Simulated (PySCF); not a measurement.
Screening by computed properties: pick the candidate that meets the target.

Each SMILES stands for a single optimised conformer of the isolated species (atoms past krypton carry core potentials, spin–orbit coupling is left out); the electronic structure was computed with PySCF and density fitting.

The conformers computed, where there is a choice (atom-mapped SMILES and torsion angles):
- `[CH3:1][PH2+:2][c:3]1[cH:4][cH:5][o:6][cH:7]1`: C1–P2–C3–C4 179°

The conformers of `[SiH3][Ge@H]([GeH3])[CH]1CCCC1` aren't listed.

Problem. Wanted: HOMO–LUMO gap below 6.2 eV (B3LYP/def2-SVPD) and HOMO energy above -7 eV (B3LYP/def2-SVPD), at PBE0-D3(BJ)/def2-SVP geometries. Which candidate meets both?
A. `N#[C][W+]1234(<-[C-]#[O+])(<-[C-]#[O+])(<-[C-]#[O+])<-[cH]5[cH]->1[cH]->2[cH-]->3[cH]->45`
B. `C[PH2+]c1ccoc1`
C. `[O+]#[Si-]`
D. `[SiH3][Ge@H]([GeH3])[CH]1CCCC1`

Solution. A. Computed values:
| species | HOMO–LUMO gap | HOMO energy |
| --- | --- | --- |
| N#[C][W+]1234(<-[C-]#[O+])(<-[C-]#[O+])(<-[C-]#[O+])<-[cH]5[cH]->1[cH]->2[cH-]->3[cH]->45 | 4.47 eV | -6.76 eV |
| C[PH2+]c1ccoc1 | 5.95 eV | -11.24 eV |
| [O+]#[Si-] | 6.43 eV | -8.68 eV |
| [SiH3][Ge@H]([GeH3])[CH]1CCCC1 | 7.04 eV | -7.36 eV |

Time and hardware: 4 timed runs behind this (TDDFT B3LYP/def2-SVPD; inputs of 2 to 24 atoms) took 2.8 s to 14 min of wall time each, on 1 to 2 threads of AMD EPYC 9R45 or Arm Neoverse V1 (where recorded). Some hosts were shared with other jobs, which can slow a run.
